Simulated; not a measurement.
SiMo3 (A15 (Cr3Si type), Pm-3n), PBE in a plane-wave PAW code, all energies at zero smearing, with the estimated change up to a 700 eV cutoff added, with one set of potentials and settings (totals compare only within such a set). Cell of 8 atoms (2 Si, 6 Mo): -31010.537 eV.

```tsv
element	reference phase	E (eV/atom)
Si	Fd-3m, 2 atoms in the cell	-635.8114
Mo	Im-3m, 1 atoms in the cell	-4956.0557
```

Formation energy per atom, worked out: (-31010.537 − 2×(-635.8114) − 6×(-4956.0557))/8 = -0.322 eV/atom (-31 kJ per mol of atoms), at 0 K, without zero-point energy or fitted corrections.

Measured, for comparison: ΔH_f (eV/atom) -0.32 [room temperature; 298 K; as given in CRC Handbook of Chemistry and Physics, Standard Thermodynamic Properties of Chemical Substances] against -0.32. The calculation is for a static lattice.

The PBE relaxation kept the symmetry of its start. No spin polarisation was allowed. The references are the lowest solids computed at this level, not always the standard phases.

Potentials: the earlier of the program's two PAW sets.
